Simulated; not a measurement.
A made-up structure of C2H2NS (charge +1), closed shell:

N1  (-0.731, 0.491, -0.159)
C2  (0.316, -0.207, 0.083)
C3  (1.287, -0.581, 1.081)
S4  (1.444, -1.266, -0.516)
H5  (-1.137, 1.058, 0.580)
H6  (1.987, -2.091, -1.451)
(Å)

It is relaxed with PBE-D4/def2-SVP and then PBE0-D4/def2-TZVP. Atoms count as bonded within 1.22 times the sum of their covalent radii (H–H: 0.88 Å). The end point is not checked to be a true minimum.

Problem. Does its bonding change? (Judge from chemistry; the calculation decides.)

Solution. By the calculation: Yes. Formed: none; broken: C2–S4.

Where it ends: The first stage lowers the energy by 4.46 eV in 23 steps. It ends as C₂H₂NS ([NH][C][C][SH]), total charge +1:
```
atom    x (Å)    y (Å)    z (Å)
  N1  -0.9353   0.7914   0.2855
  C2  -0.0423   0.0372   0.0562
  C3   0.9304  -0.7894  -0.2058
  S4   1.6528  -1.7580  -1.2188
  H5  -1.1317   1.3069   1.1427
  H6   2.6915  -2.1832  -0.4424
```

Labels in which every atom is bracketed show which atoms are joined, not bond orders.

For scale, one of the runs: PBE0-D4/def2-TZVP relaxation, 142 basis functions, launched by `dft run in.yaml --threads 2 --pin off --events-out ev --progress --plain --max-ram 4352MiB`. The run took about 33 s on 2 CPU threads of an Arm Neoverse V1 (shared host).
